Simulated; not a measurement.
Born–Oppenheimer molecular dynamics of BFH$_{5}$P (8 atoms, charge 0, multiplicity 1). It starts at the highest image of a converged band, a first-order saddle point between two minima.

The calculation used RKS PBE-D4/def2-SVP.

| Quantity | Value |
| --- | --- |
| ensemble | NVE (velocity Verlet) |
| time step | 0.5 fs |
| steps asked | 200 |
| starting velocities drawn for | 100 K |
| seed | 3411 |

Frames 5 fs apart, positions in Å.

Velocities at 10 fs (Å/ps):

```
B -0.25 3.94 0.84
H -1.51 4.61 -3.74
H 2.10 -5.72 -3.35
F -0.67 0.27 -1.40
P 0.27 -1.29 0.96
H -0.05 0.51 -4.07
H -4.02 10.32 -0.04
H 10.54 -17.48 -1.20
```

```xyz
8
Properties=species:S:1:pos:R:3 time_fs=10 energy_less_start_eV=0.028 T=64
B 0.149 -0.276 0.213
H -0.368 0.370 1.210
H 1.327 0.102 0.228
F -0.556 -0.199 -0.944
P 0.573 -2.315 0.892
H -0.784 -2.789 0.728
H 0.803 -2.291 -0.544
H -0.275 -0.858 1.315
8
Properties=species:S:1:pos:R:3 time_fs=15 energy_less_start_eV=-0.070 T=190
B 0.153 -0.243 0.220
H -0.379 0.395 1.172
H 1.323 0.046 0.218
F -0.561 -0.200 -0.951
P 0.574 -2.322 0.896
H -0.774 -2.808 0.707
H 0.775 -2.259 -0.515
H -0.221 -0.974 1.284
8
Properties=species:S:1:pos:R:3 time_fs=20 energy_less_start_eV=-0.186 T=339
B 0.153 -0.179 0.224
H -0.403 0.437 1.127
H 1.377 -0.042 0.205
F -0.565 -0.205 -0.954
P 0.574 -2.333 0.901
H -0.750 -2.880 0.695
H 0.752 -2.243 -0.511
H -0.179 -1.118 1.221
8
Properties=species:S:1:pos:R:3 time_fs=25 energy_less_start_eV=-0.325 T=519
B 0.149 -0.089 0.213
H -0.435 0.517 1.120
H 1.391 -0.139 0.176
F -0.564 -0.213 -0.952
P 0.577 -2.355 0.906
H -0.709 -3.009 0.710
H 0.736 -2.227 -0.526
H -0.226 -1.149 1.180
8
Properties=species:S:1:pos:R:3 time_fs=30 energy_less_start_eV=-0.365 T=571
B 0.141 0.014 0.191
H -0.425 0.618 1.101
H 1.326 -0.163 0.145
F -0.559 -0.219 -0.945
P 0.579 -2.384 0.910
H -0.635 -3.162 0.753
H 0.715 -2.228 -0.494
H -0.308 -1.142 1.158
8
Properties=species:S:1:pos:R:3 time_fs=35 energy_less_start_eV=-0.450 T=680
B 0.122 0.113 0.163
H -0.394 0.748 1.057
H 1.341 -0.084 0.125
F -0.554 -0.220 -0.940
P 0.579 -2.415 0.917
H -0.550 -3.314 0.811
H 0.685 -2.250 -0.503
H -0.296 -1.280 1.125
8
Properties=species:S:1:pos:R:3 time_fs=40 energy_less_start_eV=-0.470 T=706
B 0.115 0.207 0.133
H -0.413 0.891 1.009
H 1.328 0.067 0.121
F -0.554 -0.215 -0.938
P 0.582 -2.451 0.927
H -0.473 -3.443 0.873
H 0.636 -2.302 -0.507
H -0.330 -1.389 1.119
8
Properties=species:S:1:pos:R:3 time_fs=45 energy_less_start_eV=-0.488 T=729
B 0.115 0.307 0.103
H -0.484 0.983 0.917
H 1.319 0.218 0.120
F -0.557 -0.204 -0.939
P 0.591 -2.494 0.937
H -0.404 -3.536 0.933
H 0.566 -2.376 -0.481
H -0.455 -1.413 1.142
8
Properties=species:S:1:pos:R:3 time_fs=50 energy_less_start_eV=-0.552 T=811
B 0.110 0.409 0.067
H -0.592 1.052 0.830
H 1.345 0.336 0.109
F -0.558 -0.188 -0.940
P 0.597 -2.535 0.951
H -0.358 -3.616 0.999
H 0.480 -2.451 -0.490
H -0.452 -1.584 1.147
8
Properties=species:S:1:pos:R:3 time_fs=55 energy_less_start_eV=-0.561 T=823
B 0.096 0.508 0.021
H -0.663 1.117 0.768
H 1.295 0.440 0.083
F -0.554 -0.167 -0.938
P 0.606 -2.579 0.965
H -0.304 -3.699 1.080
H 0.400 -2.528 -0.463
H -0.493 -1.717 1.171
8
Properties=species:S:1:pos:R:3 time_fs=60 energy_less_start_eV=-0.561 T=823
B 0.061 0.604 -0.027
H -0.663 1.208 0.722
H 1.281 0.552 0.043
F -0.545 -0.141 -0.936
P 0.615 -2.627 0.978
H -0.213 -3.791 1.174
H 0.335 -2.610 -0.423
H -0.599 -1.761 1.227
8
Properties=species:S:1:pos:R:3 time_fs=65 energy_less_start_eV=-0.612 T=888
B 0.028 0.693 -0.069
H -0.666 1.361 0.699
H 1.254 0.690 -0.021
F -0.536 -0.116 -0.940
P 0.618 -2.672 0.992
H -0.096 -3.900 1.270
H 0.278 -2.701 -0.421
H -0.533 -1.904 1.270
```

Of the whole run (100 fs, mean temperature of the second half 862 K): The conserved energy stayed within 0.036 meV per atom of its start (net change -0.023 meV per atom), so the integration is sound. The kinetic energy rose, since the run started high on the potential surface and went downhill. It ends in pieces (BFH2 + H3P), so much of that is their flight and rotation, not heat. A run of 0.1 ps of so small a system gives no equilibrium averages. The orbitals stay closed-shell, which can raise the energy where a bond breaks towards radicals; this wasn't checked here.

Time of the run: 2.5 min on 1 thread of Intel(R) Xeon(R) 6975P-C (Granite Rapids) (shared host), peak memory 0.14 GiB.
